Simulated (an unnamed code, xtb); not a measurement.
Breaking the Si1–H2 bond in SiH4 (SMILES [SiH4]) (multiplicity 1 held, fragments rigid). Energies count from the point at 1.480 Å.
Geometry at that point (charge 0, multiplicity 1):
```xyz
5

Si     0.000     0.000     0.000
H     -0.184    -1.146    -0.918
H     -0.739     1.172    -0.521
H      1.440     0.328     0.098
H     -0.518    -0.354     1.341
```

Restricted levels (R-, RO-) in cc, def2 and unpolarised 6-31G sets keep to the state of the molecule at rest. U- levels take the lowest unrestricted solution at each point, which mixes spins at long bonds. Active spaces are followed from a long bond inwards. Full CI gives the lowest state of the spin. Curves can end on different states.

Correlated levels freeze the cores.

Programs: unnamed code; xtb for the GFN methods. Each number belongs to the level named beside it. The GFN methods have no spin term and hold the electronic entropy of 300 K.

| level | energy at R = 4.737 Å (kcal/mol) |
|---|---|
| GFN2-xTB | 103.49 |
| U-HF/6-31G | 68.47 |
| U-MP2/6-31G | 76.59 |
| R-SCS-MP2/6-31G | … |
| U-SCS-MP2/6-31G | 77.99 |
| U-CCSD(T)/6-31G | 79.01 |
| R-CCSDT(Q)/6-31G | 78.90 |
| CASSCF(2,2)/6-31G | 78.24 |
| FCI/6-31G | 78.94 |

Question: Fill in the missing entries.

Answer: 
- R-SCS-MP2/6-31G, energy at R = 4.737 Å (kcal/mol): 99.61

Doubts at one or more of the structures used: a spin-contaminated determinant (U-HF/6-31G, U-MP2/6-31G, U-SCS-MP2/6-31G, U-CCSD(T)/6-31G); a restricted determinant that unrestricted orbitals would lower (R-SCS-MP2/6-31G, R-CCSDT(Q)/6-31G); other coupled-cluster roots lie near (R-CCSDT(Q)/6-31G); T1 above 0.05 (R-CCSDT(Q)/6-31G).
